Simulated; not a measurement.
# CH6OSi: geometry at several levels

Aim: geometry at several levels, for CH6OSi, with the cost of each level.

Method: the levels named in each step.

## 1. The starting structure

Bond lengths: C1–O2 1.393 Å, O2–Si3 1.621 Å, C1–H4 1.091 Å, C1–H5 1.091 Å, C1–H6 1.096 Å, Si3–H7 1.469 Å, Si3–H8 1.452 Å, Si3–H9 1.465 Å. Angles: C1–O2–Si3 129.3°, O2–C1–H4 111.1°, O2–C1–H5 108.1°, O2–C1–H6 110.9°, H4–C1–H5 109.1°, H4–C1–H6 108.5°, H5–C1–H6 109.1°, O2–Si3–H7 111.1°, O2–Si3–H8 99.0°, O2–Si3–H9 111.5°, H7–Si3–H8 113.9°, H7–Si3–H9 107.4°, H8–Si3–H9 113.8°.

As a file:

```xyz
9

C     1.6632    0.1672    0.2660
O     0.4471    0.2845   -0.4025
Si   -1.0270   -0.2124    0.0517
H     1.9164   -0.8799    0.4384
H     2.4364    0.6241   -0.3538
H     1.6294    0.6808    1.2331
H    -1.0573   -1.6675    0.2517
H    -1.7835    0.2389   -1.1030
H    -1.4398    0.4125    1.3109
```

## 2. A rough first relaxation, PBE-D4/def2-SVP

This run stands in another session on the same molecule. It ended at:

```xyz
9

C     1.6685    0.1682    0.2689
O     0.4956    0.3452   -0.4998
Si   -1.0097   -0.1930    0.0169
H     1.8970   -0.9084    0.4521
H     2.5242    0.6068   -0.2845
H     1.6069    0.6770    1.2599
H    -1.0140   -1.6886    0.2242
H    -1.9770    0.1805   -1.0637
H    -1.4067    0.4605    1.3187
```

## 3. Relaxation, r2SCAN-D4/def2-TZVPP

input.yaml reads:

```yaml
crystal:
  periodic: [false, false, false]
  atoms:
    - { symbol: C, position_ang: [1.66848546, 0.16820564, 0.26887681] }
    - { symbol: O, position_ang: [0.49559511, 0.34523608, -0.49983563] }
    - { symbol: Si, position_ang: [-1.00966295, -0.19303821, 0.01686628] }
    - { symbol: H, position_ang: [1.8970417, -0.90837057, 0.45214742] }
    - { symbol: H, position_ang: [2.52418152, 0.60676852, -0.28454442] }
    - { symbol: H, position_ang: [1.60693224, 0.67702224, 1.25991749] }
    - { symbol: H, position_ang: [-1.01395709, -1.68857112, 0.22422599] }
    - { symbol: H, position_ang: [-1.97698779, 0.18051208, -1.06372962] }
    - { symbol: H, position_ang: [-1.4066982, 0.46049534, 1.31874568] }
basis:
  gaussian: { orbitals: def2-TZVPP }
hamiltonian:
  xc: r2scan
  dispersion: d4
relax:
  f_tol: 0.002
  max_steps: 150
```

Started as:

```bash
$ dft run input.yaml --threads 4 --pin off --max-ram 10240MiB --backend cpu --events-out ev --progress --plain --runs-dir out
```

Log (excerpt; [...] marks lines left out):

```text
Warning: RAYON_NUM_THREADS=4 ignored (pool sized by the plan → 4); use --threads N
[...]
Functional definition: r2SCAN
[...]
973 factors; their error is unknown
[...]
mean field -11059.03589601 eV, -406.4120730945 hartree, gradient 2.2e-5 eV, S^2 0.000000; 0 other end points of the search recorded, 0 dependent functions left out
[...]
reference -11059.03590863 eV, -406.4120735584 hartree; 17, 17 occupied and 171, 171 virtual orbitals, 973 factors
relax step   1: F+E_penalty+E_count = -11059.06739439 eV  Δ(F+E_penalty+E_count) = +0.000e0 eV  max|allowed force component| = 8.654e-1 eV/Å  Δτ_max = 0.0000 Å  (28 SCF iters, accepted)
[...]
relax step   5: F+E_penalty+E_count = -11059.11908378 eV  Δ(F+E_penalty+E_count) = -1.467e-4 eV  max|allowed force component| = 2.340e-2 eV/Å  Δτ_max = 0.0042 Å  (32 SCF iters, accepted)
[...]
relax step   6: F+E_penalty+E_count = -11059.11911068 eV  Δ(F+E_penalty+E_count) = -2.690e-5 eV  max|allowed force component| = 8.981e-4 eV/Å  Δτ_max = 0.0027 Å  (31 SCF iters, accepted)
973 factors; their error is unknown
[...]
mean field -11059.08750774 eV, -406.4139697907 hartree, gradient 2.1e-5 eV, S^2 0.000000; 1 other end points of the search recorded, 0 dependent functions left out
[...]
reference -11059.08752020 eV, -406.4139702486 hartree; 17, 17 occupied and 171, 171 virtual orbitals, 973 factors
Total energy: -11059.11912314 eV, -406.4151316351 hartree
Atom 0 at     1.654346     0.162123     0.275770 Å, force     0.000630    -0.000345     0.000898 eV/Å
Atom 1 at     0.483260     0.345905    -0.505423 Å, force     0.000041     0.000002     0.000041 eV/Å
Atom 2 at    -0.983808    -0.185979     0.012290 Å, force     0.000227    -0.000191     0.000438 eV/Å
Atom 3 at     1.855571    -0.901217     0.447173 Å, force     0.000004     0.000459    -0.000282 eV/Å
Atom 4 at     2.494441     0.593230    -0.268868 Å, force     0.000075     0.000115    -0.000209 eV/Å
Atom 5 at     1.569043     0.665441     1.245286 Å, force     0.000094    -0.000024    -0.000536 eV/Å
Atom 6 at    -0.971980    -1.659583     0.225084 Å, force    -0.000393    -0.000312    -0.000198 eV/Å
Atom 7 at    -1.957276     0.172616    -1.041135 Å, force    -0.000188     0.000080    -0.000223 eV/Å
Atom 8 at    -1.358666     0.455725     1.302494 Å, force    -0.000491     0.000216     0.000071 eV/Å
Dipole moment:     0.152836    -0.057703     0.168155 e Å
```

It took 25 s on 4 threads of Intel Xeon at 2.50GHz (Skylake/Cascade Lake), shared host; peak memory 0.38 GiB.

Step by step:

| step | energy from step 1 (eV) | largest force component (eV/Å) |
| --- | --- | --- |
| 1 | 0.0000 | 0.8654 |
| 2 | -0.0420 | 0.6044 |
| 3 | -0.0513 | 0.1131 |
| 4 | -0.0515 | 0.0509 |
| 5 | -0.0517 | 0.0234 |
| 6 | -0.0517 | 0.0009 |

Step 1 is the start.

Before: Bond lengths: C1–O2 1.413 Å, O2–Si3 1.680 Å, C1–H4 1.116 Å, C1–H5 1.109 Å, C1–H6 1.116 Å, Si3–H7 1.510 Å, Si3–H8 1.498 Å, Si3–H9 1.510 Å. Angles: C1–O2–Si3 122.4°, O2–C1–H4 112.3°, O2–C1–H5 108.6°, O2–C1–H6 112.3°, H4–C1–H5 107.8°, H4–C1–H6 107.8°, H5–C1–H6 107.8°, O2–Si3–H7 111.2°, O2–Si3–H8 106.1°, O2–Si3–H9 111.2°, H7–Si3–H8 110.1°, H7–Si3–H9 108.0°, H8–Si3–H9 110.1°.

After: Bond lengths: C1–O2 1.420 Å, O2–Si3 1.644 Å, C1–H4 1.096 Å, C1–H5 1.090 Å, C1–H6 1.096 Å, Si3–H7 1.489 Å, Si3–H8 1.478 Å, Si3–H9 1.489 Å. Angles: C1–O2–Si3 121.4°, O2–C1–H4 111.3°, O2–C1–H5 108.0°, O2–C1–H6 111.3°, H4–C1–H5 108.7°, H4–C1–H6 108.8°, H5–C1–H6 108.7°, O2–Si3–H7 111.0°, O2–Si3–H8 106.5°, O2–Si3–H9 111.0°, H7–Si3–H8 110.3°, H7–Si3–H9 107.7°, H8–Si3–H9 110.3°.

## 4. Relaxation, B3LYP-D4/def2-TZVPP

input.yaml: that of step 3 with these lines changed.

```diff
@@ -15,3 +15,3 @@
 hamiltonian:
-  xc: r2scan
+  xc: { name: B3LYP }
   dispersion: d4
```

Started as:

```bash
$ dft run input.yaml --threads 4 --pin off --max-ram 10240MiB --backend cpu --events-out ev --progress --plain --runs-dir out
```

Log (excerpt; [...] marks lines left out):

```text
Warning: RAYON_NUM_THREADS=4 ignored (pool sized by the plan → 4); use --threads N
[...]
Functional definition: B3LYP
[...]
976 factors; their error is unknown
[...]
mean field -11062.41327003 eV, -406.5361893007 hartree, gradient 8.6e-6 eV, S^2 0.000000; 0 other end points of the search recorded, 0 dependent functions left out
[...]
reference -11062.41353431 eV, -406.5361990128 hartree; 17, 17 occupied and 171, 171 virtual orbitals, 976 factors
relax step   1: F+E_penalty+E_count = -11062.62158801 eV  Δ(F+E_penalty+E_count) = +0.000e0 eV  max|allowed force component| = 8.134e-1 eV/Å  Δτ_max = 0.0000 Å  (26 SCF iters, accepted)
[...]
relax step   6: F+E_penalty+E_count = -11062.67652746 eV  Δ(F+E_penalty+E_count) = -1.031e-5 eV  max|allowed force component| = 6.034e-3 eV/Å  Δτ_max = 0.0015 Å  (30 SCF iters, accepted)
[...]
Total energy: -11062.67678905 eV, -406.5458734460 hartree
Atom 0 at     1.668187     0.163862     0.277322 Å, force     0.000223    -0.000110     0.000291 eV/Å
Atom 1 at     0.480722     0.332138    -0.479333 Å, force    -0.000072     0.000169    -0.000354 eV/Å
Atom 2 at    -0.998814    -0.190258     0.015302 Å, force    -0.000179    -0.000234     0.000405 eV/Å
Atom 3 at     1.884814    -0.894869     0.448674 Å, force    -0.000058     0.000293    -0.000008 eV/Å
Atom 4 at     2.492365     0.600851    -0.284545 Å, force     0.000039    -0.000034     0.000068 eV/Å
Atom 5 at     1.598767     0.669039     1.245401 Å, force     0.000033    -0.000164    -0.000241 eV/Å
Atom 6 at    -1.002250    -1.661044     0.222233 Å, force    -0.000045    -0.000081    -0.000185 eV/Å
Atom 7 at    -1.950687     0.178319    -1.049960 Å, force     0.000160    -0.000011     0.000076 eV/Å
Atom 8 at    -1.388173     0.450222     1.297576 Å, force    -0.000102     0.000172    -0.000050 eV/Å
Dipole moment:     0.149443    -0.060668     0.172765 e Å
```

It took 27 s on 4 threads of Intel Xeon at 2.50GHz (Skylake/Cascade Lake), shared host; peak memory 0.4 GiB.

The steps of the relaxation:

```
step  E - E(step 1) (eV)  largest force component (eV/Å)
   1              0.0000                          0.8134
   2             -0.0454                          0.5641
   3             -0.0543                          0.1269
   4             -0.0548                          0.0775
   5             -0.0549                          0.0167
   6             -0.0549                          0.0060
   7             -0.0549                          0.0004
```

Step 1 is the start.

Before: Bond lengths: C1–O2 1.413 Å, O2–Si3 1.680 Å, C1–H4 1.116 Å, C1–H5 1.109 Å, C1–H6 1.116 Å, Si3–H7 1.510 Å, Si3–H8 1.498 Å, Si3–H9 1.510 Å. Angles: C1–O2–Si3 122.4°, O2–C1–H4 112.3°, O2–C1–H5 108.6°, O2–C1–H6 112.3°, H4–C1–H5 107.8°, H4–C1–H6 107.8°, H5–C1–H6 107.8°, O2–Si3–H7 111.2°, O2–Si3–H8 106.1°, O2–Si3–H9 111.2°, H7–Si3–H8 110.1°, H7–Si3–H9 108.0°, H8–Si3–H9 110.1°.

After: Bond lengths: C1–O2 1.418 Å, O2–Si3 1.645 Å, C1–H4 1.094 Å, C1–H5 1.089 Å, C1–H6 1.094 Å, Si3–H7 1.485 Å, Si3–H8 1.475 Å, Si3–H9 1.485 Å. Angles: C1–O2–Si3 123.7°, O2–C1–H4 111.4°, O2–C1–H5 108.1°, O2–C1–H6 111.4°, H4–C1–H5 108.6°, H4–C1–H6 108.7°, H5–C1–H6 108.6°, O2–Si3–H7 111.0°, O2–Si3–H8 106.5°, O2–Si3–H9 111.0°, H7–Si3–H8 110.3°, H7–Si3–H9 107.8°, H8–Si3–H9 110.3°.

## 5. The levels compared

```csv
level,C1–O2 (Å),O2–Si3 (Å),rotational constants (MHz),dipole (D),CPU time
r2SCAN-D4/def2-TZVPP,1.4197,1.6441,"33203, 5666.9, 5299",1.13,84 s
B3LYP-D4/def2-TZVPP,1.4181,1.6452,"34249, 5561.4, 5229.9",1.14,94 s
```

Constants are for the commonest isotopes at the equilibrium geometry; times are CPU times of the relaxations.

## 6. What came out

```
                     quantity    value
 C1–O2 at B3LYP-D4/def2-TZVPP  1.418 Å
O2–Si3 at B3LYP-D4/def2-TZVPP  1.645 Å
```

The C1–O2 distance agrees within 0.002 Å over the levels.
